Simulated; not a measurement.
The input, for the program:

```yaml
crystal:
  periodic: [false, false, false]
  atoms:
    - {symbol: Al, position_ang: [0.000000, -0.193934, 1.685466]}
    - {symbol: C, position_ang: [0.000000, 0.906488, 0.037552]}
    - {symbol: Cl, position_ang: [0.000000, -0.214382, -1.285968]}
    - {symbol: H, position_ang: [0.000000, 1.930244, -0.333401]}
basis:
  gaussian: {orbitals: cc-pVDZ}
total_charge: 1
magnetization: {spin_polarized: false}
hamiltonian: {pseudopotentials: {relativity: scalar}}
correlation: {method: bccd, electrons: outside_noble_gas}
scf: {lower_state_search: off}
output: {forces: true}
```

```sh
$ dft run in.yaml --threads 1 --pin off --events-out ev --progress --plain --max-ram 2393MiB
```

The program prints:

```
these checks for a lower state are left out or cut short: starts, cluster_reference, orbital_swaps, neighbouring_geometries, increment
554 factors; integrals over basis functions are off by at most 1.3e-3 eV
mean field evaluation 1: about -20157.3843 eV, gradient 4.0e1 eV
mean field evaluation 2: about -20157.4595 eV, gradient 4.0e1 eV
mean field evaluation 4: about -20165.3923 eV, gradient 2.2e1 eV
mean field evaluation 8: about -20167.9331 eV, gradient 7.4e-1 eV
mean field evaluation 16: about -20167.9433 eV, gradient 2.5e-6 eV
mean field -20167.94334748 eV, -741.1582476969 hartree, gradient 2.5e-6 eV, S^2 0.000000; 0 other end points of the search recorded, 0 dependent functions left out; unrestricted orbitals would lower it
11 core orbitals not correlated: weight in the atoms' cores, before any rotation towards them, 1.000 or more for the frozen orbitals, at most 0.000 for the correlated occupied ones
reference -20167.94334748 eV, -741.1582476969 hartree; 7, 7 occupied and 37, 37 virtual orbitals, 554 factors
second order -7.89071864 eV of doubles, -0.00000000 eV of singles
cycle   1  -8.49750606 eV  change   -6.1e-1 eV  update   1.2e-1
cycle   2  -8.84188866 eV  change   -3.4e-1 eV  update   4.8e-2
cycle   3  -8.99353285 eV  change   -1.5e-1 eV  update   3.6e-2
cycle   4  -8.97868677 eV  change    1.5e-2 eV  update   1.3e-2
cycle   5  -8.96740444 eV  change    1.1e-2 eV  update   5.7e-3
cycle   6  -8.96607050 eV  change    1.3e-3 eV  update   2.3e-3
cycle   7  -8.96432797 eV  change    1.7e-3 eV  update   6.2e-4
cycle   8  -8.96435652 eV  change   -2.9e-5 eV  update   2.3e-4
cycle   9  -8.96442987 eV  change   -7.3e-5 eV  update   6.9e-5
cycle  10  -8.96437757 eV  change    5.2e-5 eV  update   2.9e-5
cycle  11  -8.96439024 eV  change   -1.3e-5 eV  update   1.4e-5
cycle  12  -8.96439390 eV  change   -3.7e-6 eV  update   6.3e-6
cycle  13  -8.96439910 eV  change   -5.2e-6 eV  update   3.5e-6
cycle  14  -8.96440331 eV  change   -4.2e-6 eV  update   1.3e-6
cycle  15  -8.96440297 eV  change    3.3e-7 eV  update   6.7e-7
the calculation of the forces begins
Total energy: -20176.90775045 eV, -741.4876834299 hartree
Relativity: scalar
Atom 0 at     0.000000    -0.193934     1.685466 Å, force     0.000000    -1.771846     2.860040 eV/Å
Atom 1 at     0.000000     0.906488     0.037552 Å, force     0.000000    -0.509846    -4.124009 eV/Å
Atom 2 at     0.000000    -0.214382    -1.285968 Å, force    -0.000000     1.602449     1.603745 eV/Å
Atom 3 at     0.000000     1.930244    -0.333401 Å, force    -0.000000     0.679243    -0.339777 eV/Å
Dipole moment:    -0.000000     0.460094     0.150309 e Å
Checks for a lower state left out: starts, cluster_reference, orbital_swaps, neighbouring_geometries, increment
```

Forces (eV/Å):
```
Al   0.000 -1.772  2.860
C    0.000 -0.510 -4.124
Cl   0.000  1.602  1.604
H    0.000  0.679 -0.340
```

Ran on 1 thread of Arm Neoverse V1, shared host: 2.3 s wall, 0.24 GiB peak host memory.
